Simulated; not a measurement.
# CH5OS radical: a reaction over two bond lengths

A grid of calculations on the system CH₄S + HO, spin multiplicity 2, to see where the energy is lowest and how it rises around there.

Computed with an electronic-structure code. Level: UHF/def2-SVP.

## Step 1: Reference: CH5OS radical by itself

Contents of input.yaml:

```yaml
crystal:
  periodic: [false, false, false]
  atoms:
    - { symbol: H, position_ang: [-0.313847, -0.952768, 1.042342] }
    - { symbol: S, position_ang: [1.215482, -0.434698, 0.258783] }
    - { symbol: C, position_ang: [0.485787, 1.075828, -0.423672] }
    - { symbol: O, position_ang: [-1.31735, -1.433854, 0.446064] }
    - { symbol: H, position_ang: [-0.535658, 0.806048, -0.759976] }
    - { symbol: H, position_ang: [0.408139, 1.873884, 0.341828] }
    - { symbol: H, position_ang: [1.073912, 1.431318, -1.291219] }
    - { symbol: H, position_ang: [-1.016566, -2.365859, 0.38575] }
magnetization:
  spin_polarized: true
  initial_magnetization: 1
basis:
  gaussian: { orbitals: def2-SVP }
hamiltonian:
  xc: hf
output:
  forces: true
relax:
  f_tol: 0.02
  max_steps: 120
  constraints: [{ distance: [0, 3] }, { distance: [0, 1] }]
  escape_saddle: false
```

Launch:

```console
$ dft run input.yaml --threads 1 --pin off --max-ram 2560MiB --backend cpu --events-out ev --progress --plain --runs-dir out
```

The program printed, cut to the lines that bear on the results:

```text
Warning: RAYON_NUM_THREADS=1 ignored (pool sized by the plan → 1); use --threads N
[...]
Functional definition: HF
[...]
756 factors; integrals over basis functions are off by at most 3.8e-4 eV
[...]
mean field -13955.62484821 eV, -512.8597537093 hartree, gradient 1.3e-5 eV, S^2 0.796000; 2 other end points of the search recorded, 0 dependent functions left out
[...]
reference -13955.62484821 eV, -512.8597537093 hartree; 18, 17 occupied and 53, 54 virtual orbitals, 756 factors
relax step   1: F+E_penalty+E_count = -13955.62484821 eV  Δ(F+E_penalty+E_count) = +0.000e0 eV  max|allowed force component| = 1.674e0 eV/Å  Δτ_max = 0.0000 Å  (195 SCF iters, accepted)
[...]
relax step   5: F+E_penalty+E_count = -13955.72806291 eV  Δ(F+E_penalty+E_count) = +1.328e-2 eV  max|allowed force component| = 1.042e0 eV/Å  Δτ_max = 0.2029 Å  (76 SCF iters, rejected (line search))
[...]
relax step   9: F+E_penalty+E_count = -13955.83206516 eV  Δ(F+E_penalty+E_count) = -6.082e-4 eV  max|allowed force component| = 1.878e-1 eV/Å  Δτ_max = 0.0502 Å  (63 SCF iters, accepted)
[...]
relax step  13: F+E_penalty+E_count = -13955.82104708 eV  Δ(F+E_penalty+E_count) = +1.654e-2 eV  max|allowed force component| = 5.268e-1 eV/Å  Δτ_max = 0.1955 Å  (65 SCF iters, rejected (line search))
[...]
relax step  16: F+E_penalty+E_count = -13955.83823266 eV  Δ(F+E_penalty+E_count) = -4.451e-4 eV  max|allowed force component| = 1.151e-1 eV/Å  Δτ_max = 0.0415 Å  (60 SCF iters, accepted)
[...]
relax step  17: F+E_penalty+E_count = -13955.83833917 eV  Δ(F+E_penalty+E_count) = -1.065e-4 eV  max|allowed force component| = 1.351e-2 eV/Å  Δτ_max = 0.0093 Å  (49 SCF iters, accepted)
  distance H 0 - O 3 held at 1.262541 Å   reaction = +5.4135e0 eV/Å
  distance H 0 - S 1 held at 1.794773 Å   reaction = -9.5162e-1 eV/Å
756 factors; integrals over basis functions are off by at most 3.9e-4 eV
[...]
mean field -13955.83833917 eV, -512.8675993575 hartree, gradient 1.9e-5 eV, S^2 0.760680; 2 other end points of the search recorded, 0 dependent functions left out
[...]
reference -13955.83833917 eV, -512.8675993575 hartree; 18, 17 occupied and 53, 54 virtual orbitals, 756 factors
Total energy: -13955.83833917 eV, -512.8675993575 hartree
Atom 0 at    -0.107131    -1.100131     0.672416 Å, force    -6.087145    -1.654439    -0.229441 eV/Å
Atom 1 at     1.436326    -0.215297     0.435740 Å, force     0.813820     0.470214    -0.126786 eV/Å
Atom 2 at     0.476595     1.055642    -0.419668 Å, force     0.006445     0.013507    -0.010595 eV/Å
Atom 3 at    -1.336589    -1.374431     0.587552 Å, force     5.273208     1.176687     0.360674 eV/Å
Atom 4 at    -0.464103     0.624515    -0.750683 Å, force     0.001212     0.003250     0.001152 eV/Å
Atom 5 at     0.277951     1.845401     0.306032 Å, force    -0.000410    -0.007293    -0.003310 eV/Å
Atom 6 at     1.054686     1.468235    -1.243432 Å, force    -0.005570    -0.003907     0.008174 eV/Å
Atom 7 at    -1.337835    -2.304035     0.411943 Å, force    -0.001561     0.001981     0.000131 eV/Å
Dipole moment:     0.538975     0.241523    -0.253415 e Å
```

Wall time 30 s (1 thread of Arm Neoverse V1, shared host); peak memory 0.14 GiB.

Relaxation path: (the energy doesn't fall at every step)

```csv
step,energy from step 1 (eV),largest force component (eV/Å)
1,0.0000,1.6745
2,-0.0829,1.2008
3,-0.0956,0.9649
4,-0.1165,0.4020
5,-0.1032,1.0417
6,-0.1497,0.4081
7,-0.1758,0.6425
8,-0.2066,0.2115
9,-0.2072,0.1878
10,-0.2122,0.0392
11,-0.2123,0.0670
12,-0.2127,0.0508
13,-0.1962,0.5268
14,-0.2129,0.0493
15,-0.2106,0.4911
16,-0.2134,0.1151
17,-0.2135,0.0135
```

Bond lengths before and after, largest changes first:

| bond | before (Å) | after (Å) | change (Å) |
| --- | --- | --- | --- |
| O4–H8 | 0.981 | 0.946 | -0.035 |
| C3–H5 | 1.109 | 1.086 | -0.022 |
| C3–H7 | 1.107 | 1.088 | -0.019 |
| C3–H6 | 1.109 | 1.091 | -0.018 |
| S2–C3 | 1.811 | 1.808 | -0.003 |
| H1–O4 | 1.263 | 1.263 | +0.000 |

## Step 2: The grid

The axes are (1) distance H1–O4 (bond that forms): 13 values from 0.873 to 2.673 Å; (2) distance H1–S2 (bond that breaks): 13 values from 1.224 to 2.724 Å.

Relaxed at each point: all other coordinates. Energies count from a guessed transition structure relaxed with its forming and breaking bonds held. Points are written as (first, second).

Below, 3 of the grid's runs; all are launched alike.

## Step 3: The run at (2.487 Å, 1.855 Å)

Contents of input.yaml:

```yaml
crystal:
  periodic: [false, false, false]
  atoms:
    - { symbol: H, position_ang: [0.205423, -0.750213, 1.647818] }
    - { symbol: S, position_ang: [1.343171, -0.404347, 0.224114] }
    - { symbol: C, position_ang: [0.43052, 1.018676, -0.437762] }
    - { symbol: O, position_ang: [-1.74297, -1.736218, 0.457554] }
    - { symbol: H, position_ang: [-0.589907, 0.743499, -0.690684] }
    - { symbol: H, position_ang: [0.433106, 1.852319, 0.260178] }
    - { symbol: H, position_ang: [0.958862, 1.312598, -1.344967] }
    - { symbol: H, position_ang: [-1.038308, -2.036413, -0.116349] }
magnetization:
  spin_polarized: true
  initial_magnetization: 1
basis:
  gaussian: { orbitals: def2-SVP }
hamiltonian:
  xc: hf
output:
  forces: true
relax:
  f_tol: 0.02
  max_steps: 50
  escape_saddle: false
  constraints: [{ distance: [0, 3] }, { distance: [0, 1] }]
```

Launch:

```console
$ dft run input.yaml --threads 1 --pin off --max-ram 2560MiB --backend cpu --events-out ev --progress --plain --runs-dir out
```

The program printed, cut to the lines that bear on the results:

```text
Warning: RAYON_NUM_THREADS=1 ignored (pool sized by the plan → 1); use --threads N
[...]
[... 1 set-up line as earlier in the session ...]
[...]
755 factors; integrals over basis functions are off by at most 3.1e-4 eV
[...]
mean field -13954.79386110 eV, -512.8292154965 hartree, gradient 3.2e-6 eV, S^2 0.957868; 6 other end points of the search recorded, 0 dependent functions left out
[...]
reference -13954.79386110 eV, -512.8292154965 hartree; 18, 17 occupied and 53, 54 virtual orbitals, 755 factors
relax step   1: F+E_penalty+E_count = -13954.79386110 eV  Δ(F+E_penalty+E_count) = +0.000e0 eV  max|allowed force component| = 2.134e-2 eV/Å  Δτ_max = 0.0000 Å  (625 SCF iters, accepted)
[...]
relax step   4: F+E_penalty+E_count = -13954.79551329 eV  Δ(F+E_penalty+E_count) = -1.063e-3 eV  max|allowed force component| = 1.565e-2 eV/Å  Δτ_max = 0.0227 Å  (141 SCF iters, accepted)
[...]
reference -13954.79553358 eV, -512.8292769591 hartree; 18, 17 occupied and 53, 54 virtual orbitals, 755 factors
Total energy: -13954.79553358 eV, -512.8292769591 hartree
Atom 0 at     0.193439    -0.738888     1.669455 Å, force     2.277467     0.647127    -2.762964 eV/Å
Atom 1 at     1.328028    -0.420631     0.236820 Å, force    -2.221773    -0.620666     2.803127 eV/Å
Atom 2 at     0.417989     1.001781    -0.429353 Å, force     0.002643    -0.005749    -0.003571 eV/Å
Atom 3 at    -1.719405    -1.702710     0.405633 Å, force    -0.046608    -0.040828    -0.049056 eV/Å
Atom 4 at    -0.615695     0.737806    -0.634398 Å, force     0.001662    -0.003430    -0.000392 eV/Å
Atom 5 at     0.464059     1.850983     0.247286 Å, force     0.001123     0.007312     0.001694 eV/Å
Atom 6 at     0.914099     1.265105    -1.363540 Å, force    -0.000018     0.004052    -0.002106 eV/Å
Atom 7 at    -0.982618    -1.993545    -0.132002 Å, force    -0.014498     0.012183     0.013268 eV/Å
Dipole moment:     0.075888     0.170287    -0.257644 e Å
```

It took 24 s on 1 thread of Arm Neoverse V1, shared host; peak memory 0.17 GiB.

The steps of the relaxation: (the energy doesn't fall at every step)

| step | energy from step 1 (eV) | largest force component (eV/Å) |
| --- | --- | --- |
| 1 | 0.0000 | 0.0213 |
| 2 | 0.0092 | 0.7715 |
| 3 | -0.0006 | 0.2268 |
| 4 | -0.0017 | 0.0156 |
| 5 | -0.0017 | 0.0145 |

Bonds that changed most:

```
 bond  before (Å)  after (Å)  change (Å)
C3–H6       1.087      1.087      -0.000
C3–H5       1.087      1.086      -0.000
O4–H8       0.957      0.957      +0.000
S2–C3       1.815      1.815      -0.000
C3–H7       1.090      1.090      -0.000
```

Energy on the map's scale: 101 kJ/mol.

## Step 4: Grid point (0.954 Å, 2.724 Å)

Contents of input.yaml:

```yaml
crystal:
  periodic: [false, false, false]
  atoms:
    - { symbol: H, position_ang: [-0.508631, -1.363855, 0.888916] }
    - { symbol: S, position_ang: [1.764723, 0.054799, 0.39957] }
    - { symbol: C, position_ang: [0.55472, 1.111543, -0.431351] }
    - { symbol: O, position_ang: [-1.419848, -1.506761, 0.645243] }
    - { symbol: H, position_ang: [-0.393173, 0.621719, -0.637188] }
    - { symbol: H, position_ang: [0.374293, 1.961405, 0.228803] }
    - { symbol: H, position_ang: [1.003447, 1.486941, -1.349066] }
    - { symbol: H, position_ang: [-1.375628, -2.365893, 0.254973] }
magnetization:
  spin_polarized: true
  initial_magnetization: 1
basis:
  gaussian: { orbitals: def2-SVP }
hamiltonian:
  xc: hf
output:
  forces: true
relax:
  f_tol: 0.02
  max_steps: 50
  escape_saddle: false
  constraints: [{ distance: [0, 3] }, { distance: [0, 1] }]
```

Launch:

```console
$ dft run input.yaml --threads 1 --pin off --max-ram 2560MiB --backend cpu --events-out ev --progress --plain --runs-dir out
```

The program printed, cut to the lines that bear on the results:

```text
Warning: RAYON_NUM_THREADS=1 ignored (pool sized by the plan → 1); use --threads N
[...]
[... 1 set-up line as earlier in the session ...]
[...]
753 factors; integrals over basis functions are off by at most 2.6e-4 eV
[...]
mean field -13957.54193801 eV, -512.9302054602 hartree, gradient 3.3e-7 eV, S^2 0.759217; 2 other end points of the search recorded, 0 dependent functions left out
[...]
reference -13957.54193801 eV, -512.9302054602 hartree; 18, 17 occupied and 53, 54 virtual orbitals, 753 factors
relax step   1: F+E_penalty+E_count = -13957.54193801 eV  Δ(F+E_penalty+E_count) = +0.000e0 eV  max|allowed force component| = 3.128e-1 eV/Å  Δτ_max = 0.0000 Å  (171 SCF iters, accepted)
[...]
relax step   6: F+E_penalty+E_count = -13957.56111846 eV  Δ(F+E_penalty+E_count) = -5.755e-3 eV  max|allowed force component| = 4.967e-2 eV/Å  Δτ_max = 0.0244 Å  (82 SCF iters, accepted)
[...]
reference -13957.56134772 eV, -512.9309187537 hartree; 18, 17 occupied and 53, 54 virtual orbitals, 753 factors
Total energy: -13957.56134772 eV, -512.9309187537 hartree
Atom 0 at    -0.510519    -1.381258     0.928581 Å, force    -0.347839    -0.056714    -0.103910 eV/Å
Atom 1 at     1.745072     0.059578     0.422144 Å, force     0.005548     0.004883     0.000536 eV/Å
Atom 2 at     0.563336     1.129517    -0.433466 Å, force    -0.013217    -0.012264    -0.000406 eV/Å
Atom 3 at    -1.411697    -1.537553     0.657352 Å, force     0.349808     0.061038     0.102400 eV/Å
Atom 4 at    -0.384705     0.619325    -0.581799 Å, force     0.005105     0.003959     0.002989 eV/Å
Atom 5 at     0.405258     2.005285     0.197800 Å, force     0.001018    -0.001886     0.001590 eV/Å
Atom 6 at     0.980195     1.464129    -1.381706 Å, force     0.002826     0.001804    -0.002283 eV/Å
Atom 7 at    -1.387036    -2.359125     0.190994 Å, force    -0.003249    -0.000821    -0.000915 eV/Å
Dipole moment:     0.145914     0.004049    -0.249796 e Å
```

Wall time 15 s (1 thread of Arm Neoverse V1, shared host); peak memory 0.14 GiB.

Energy on the map's scale: −166 kJ/mol.

## Step 5: Grid point (1.065 Å, 1.855 Å)

Contents of input.yaml:

```yaml
crystal:
  periodic: [false, false, false]
  atoms:
    - { symbol: H, position_ang: [-0.211734, -1.117746, 0.654382] }
    - { symbol: S, position_ang: [1.404781, -0.235592, 0.431427] }
    - { symbol: C, position_ang: [0.483344, 1.064407, -0.42349] }
    - { symbol: O, position_ang: [-1.242407, -1.378384, 0.591102] }
    - { symbol: H, position_ang: [-0.457674, 0.644093, -0.767183] }
    - { symbol: H, position_ang: [0.282735, 1.84749, 0.308723] }
    - { symbol: H, position_ang: [1.065637, 1.484813, -1.240113] }
    - { symbol: H, position_ang: [-1.324781, -2.309183, 0.445054] }
magnetization:
  spin_polarized: true
  initial_magnetization: 1
basis:
  gaussian: { orbitals: def2-SVP }
hamiltonian:
  xc: hf
output:
  forces: true
relax:
  f_tol: 0.02
  max_steps: 50
  escape_saddle: false
  constraints: [{ distance: [0, 3] }, { distance: [0, 1] }]
```

Launch:

```console
$ dft run input.yaml --threads 1 --pin off --max-ram 2560MiB --backend cpu --events-out ev --progress --plain --runs-dir out
```

The program printed, cut to the lines that bear on the results:

```text
Warning: RAYON_NUM_THREADS=1 ignored (pool sized by the plan → 1); use --threads N
[...]
[... 1 set-up line as earlier in the session ...]
[...]
752 factors; integrals over basis functions are off by at most 3.5e-4 eV
[...]
mean field -13956.84114006 eV, -512.9044516105 hartree, gradient 1.7e-5 eV, S^2 0.759787; 2 other end points of the search recorded, 0 dependent functions left out
[...]
reference -13956.84114006 eV, -512.9044516105 hartree; 18, 17 occupied and 53, 54 virtual orbitals, 752 factors
relax step   1: F+E_penalty+E_count = -13956.84114006 eV  Δ(F+E_penalty+E_count) = +0.000e0 eV  max|allowed force component| = 3.093e-1 eV/Å  Δτ_max = 0.0000 Å  (157 SCF iters, accepted)
[...]
relax step   5: F+E_penalty+E_count = -13956.85525500 eV  Δ(F+E_penalty+E_count) = -1.779e-4 eV  max|allowed force component| = 3.621e-2 eV/Å  Δτ_max = 0.0106 Å  (57 SCF iters, accepted)
[...]
reference -13956.85529120 eV, -512.9049716552 hartree; 18, 17 occupied and 53, 54 virtual orbitals, 752 factors
Total energy: -13956.85529120 eV, -512.9049716552 hartree
Atom 0 at    -0.232523    -1.114248     0.614013 Å, force    -4.704714    -1.551531     0.036207 eV/Å
Atom 1 at     1.400572    -0.261361     0.398125 Å, force     1.444847     0.756144    -0.193607 eV/Å
Atom 2 at     0.483053     1.060410    -0.425891 Å, force     0.006167    -0.000656    -0.001375 eV/Å
Atom 3 at    -1.265836    -1.367227     0.564108 Å, force     3.257951     0.786147     0.156680 eV/Å
Atom 4 at    -0.447900     0.666750    -0.824634 Å, force    -0.001024    -0.000086     0.000921 eV/Å
Atom 5 at     0.256368     1.809763     0.333692 Å, force    -0.002983    -0.001531     0.000541 eV/Å
Atom 6 at     1.092395     1.517697    -1.201868 Å, force    -0.000323     0.000348     0.000683 eV/Å
Atom 7 at    -1.286228    -2.311885     0.542357 Å, force     0.000079     0.011165    -0.000049 eV/Å
Dipole moment:     0.348546     0.143935    -0.182493 e Å
```

It took 12 s on 1 thread of Arm Neoverse V1, shared host; peak memory 0.14 GiB.

The steps of the relaxation:

```csv
step,energy from step 1 (eV),largest force component (eV/Å)
1,0.0000,0.3093
2,-0.0106,0.1670
3,-0.0139,0.1017
4,-0.0139,0.0508
5,-0.0141,0.0362
6,-0.0142,0.0112
```

Bond lengths before and after, largest changes first:

```
 bond  before (Å)  after (Å)  change (Å)
O4–H8       0.946      0.945      -0.001
S2–C3       1.808      1.808      -0.001
C3–H5       1.086      1.087      +0.000
C3–H6       1.091      1.091      +0.000
C3–H7       1.088      1.087      -0.000
H1–O4       1.065      1.065      +0.000
```

On the map this point reads −98 kJ/mol.

## Step 6: All points together

156 points were computed, and 13 have no value (skipped by design, atoms too close, or no result). Energies in kJ/mol, from a guessed transition structure relaxed with its forming and breaking bonds held:

| distance H1–S2 (bond that breaks) (Å) ↓, distance H1–O4 (bond that forms) (Å) → | 0.873 | 0.954 | 1.065 | 1.191 | 1.329 | 1.476 | 1.630 | 1.791 | 1.957 | 2.129 | 2.306 | 2.487 | 2.673 |
| --- | --- | --- | --- | --- | --- | --- | --- | --- | --- | --- | --- | --- | --- |
| 2.724 | −147 | −166 | −136 | −63 | 32 | 120 | 158 | 176 | 184 | 187 | – | – | – |
| 2.569 | −146 | −166 | −136 | −64 | 30 | 120 | 157 | 174 | 182 | 185 | 186 | – | – |
| 2.418 | −143 | −164 | −135 | −64 | 28 | 119 | 153 | 170 | 177 | 181 | 182 | – | – |
| 2.271 | −137 | −159 | −132 | −63 | 27 | 119 | 147 | 163 | 170 | 173 | 174 | 174 | – |
| 2.128 | −127 | −150 | −126 | −60 | 27 | 107 | 137 | 151 | 157 | 160 | 160 | 160 | – |
| 1.989 | −110 | −136 | −115 | −54 | 28 | 96 | 121 | 132 | 136 | 138 | 138 | 137 | 136 |
| 1.855 | −84 | −114 | −98 | −43 | 32 | 78 | 95 | 101 | 103 | 103 | 102 | 101 | 99 |
| 1.726 | −51 | −82 | −72 | −26 | 40 | 53 | 59 | 58 | 55 | 52 | 49 | 47 | 44 |
| 1.604 | −7 | −43 | −39 | 0 | 18 | 22 | 17 | 10 | 5 | 0 | −3 | −6 | −8 |
| 1.489 | 52 | 7 | −4 | 6 | 6 | −4 | −17 | −28 | −36 | −41 | −44 | −47 | – |
| 1.384 | 128 | 73 | 41 | 26 | 6 | −17 | −36 | −49 | −58 | −64 | −68 | −70 | – |
| 1.291 | 223 | 152 | 100 | 61 | 24 | −8 | −32 | −48 | −58 | −64 | −68 | −70 | – |
| 1.224 | 315 | 230 | 160 | 104 | 55 | 17 | −10 | −28 | −39 | −45 | −49 | −52 | – |

On the same grid, dipole moment (D):

```csv
"distance H1–S2 (bond that breaks) (Å) ↓, distance H1–O4 (bond that forms) (Å) →",0.873,0.954,1.065,1.191,1.329,1.476,1.630,1.791,1.957,2.129,2.306,2.487,2.673
2.724,1.35,1.39,1.40,1.52,1.60,1.37,1.68,1.85,1.94,1.98,–,–,–
2.569,1.32,1.42,1.48,1.65,1.80,1.44,1.63,1.81,1.87,1.94,1.98,–,–
2.418,1.29,1.44,1.64,1.84,1.97,1.60,1.65,1.75,1.82,1.89,1.93,–,–
2.271,1.27,1.45,1.68,2.00,2.25,1.99,1.67,1.73,1.79,1.85,1.88,1.91,–
2.128,1.18,1.40,1.81,2.19,2.54,1.62,1.69,1.73,1.74,1.76,1.80,1.83,–
1.989,1.04,1.39,1.91,2.40,2.85,1.69,1.71,1.71,1.70,1.69,1.69,1.73,1.78
1.855,1.05,1.42,2.01,2.61,3.22,1.75,1.71,1.67,1.63,1.57,1.55,1.53,1.62
1.726,1.60,1.31,2.02,2.86,3.59,1.71,1.72,1.64,1.53,1.41,1.34,1.32,1.47
1.604,2.03,1.88,1.87,2.96,1.75,1.78,1.77,1.68,1.49,1.35,1.29,1.25,1.41
1.489,2.09,2.01,2.04,1.84,1.80,1.90,1.89,1.79,1.56,1.35,1.26,1.25,–
1.384,2.09,2.03,1.96,1.83,1.93,1.97,1.94,1.84,1.65,1.39,1.24,1.23,–
1.291,2.07,2.04,1.93,1.92,2.01,2.04,2.00,1.89,1.69,1.44,1.27,1.20,–
1.224,2.07,2.04,1.96,2.00,2.06,2.06,2.02,1.93,1.73,1.48,1.27,1.18,–
```

On the same grid, ⟨S²⟩ (ħ²):

```csv
"distance H1–S2 (bond that breaks) (Å) ↓, distance H1–O4 (bond that forms) (Å) →",0.873,0.954,1.065,1.191,1.329,1.476,1.630,1.791,1.957,2.129,2.306,2.487,2.673
2.724,0.76,0.76,0.76,0.76,0.76,1.08,1.39,1.53,1.61,1.65,–,–,–
2.569,0.76,0.76,0.76,0.76,0.76,1.06,1.37,1.50,1.58,1.62,1.65,–,–
2.418,0.76,0.76,0.76,0.76,0.76,1.02,1.34,1.46,1.53,1.57,1.60,–,–
2.271,0.76,0.76,0.76,0.76,0.76,0.96,1.29,1.40,1.46,1.50,1.52,1.53,–
2.128,0.76,0.76,0.76,0.76,0.76,1.08,1.23,1.31,1.36,1.39,1.41,1.41,–
1.989,0.76,0.76,0.76,0.76,0.76,1.03,1.13,1.18,1.21,1.22,1.23,1.23,1.23
1.855,0.76,0.76,0.76,0.76,0.76,0.97,1.00,1.00,0.99,0.98,0.97,0.96,0.95
1.726,0.76,0.76,0.76,0.76,0.76,0.89,0.87,0.83,0.80,0.78,0.76,0.76,0.76
1.604,0.76,0.76,0.77,0.76,0.83,0.82,0.79,0.77,0.76,0.76,0.76,0.76,0.75
1.489,0.76,0.77,0.78,0.80,0.80,0.78,0.77,0.76,0.76,0.76,0.76,0.75,–
1.384,0.77,0.77,0.78,0.79,0.78,0.77,0.76,0.76,0.76,0.76,0.76,0.75,–
1.291,0.77,0.77,0.78,0.78,0.77,0.76,0.76,0.76,0.76,0.76,0.76,0.75,–
1.224,0.77,0.77,0.78,0.77,0.77,0.76,0.76,0.76,0.76,0.76,0.76,0.75,–
```

## Step 7: What came out

| quantity | value |
| --- | --- |
| lowest point | (0.954 Å, 2.724 Å), −166 kJ/mol |
| highest computed point (blank points may lie higher) | (0.873 Å, 1.224 Å), 481 kJ/mol above the lowest |
| dipole moment (D) | 1.04 at (0.873 Å, 1.989 Å) to 3.59 at (1.329 Å, 1.726 Å); 1.39 at the lowest point |
| ⟨S²⟩ (ħ²) | 0.75 at (2.487 Å, 1.224 Å) to 1.65 at (2.129 Å, 2.724 Å); 0.76 at the lowest point |
| time for the whole task | 51 min on 1 thread, shared host |

**Reading.** The lowest computed point is at (0.954 Å, 2.724 Å), −166 kJ/mol from a guessed transition structure relaxed with its forming and breaking bonds held. It lies at the edge of the scanned range, so the true minimum may lie outside. The highest computed point, (0.873 Å, 1.224 Å), lies 481 kJ/mol above the lowest. Between some neighbouring points the energy changes steeply; a change of electronic state there was not ruled out.
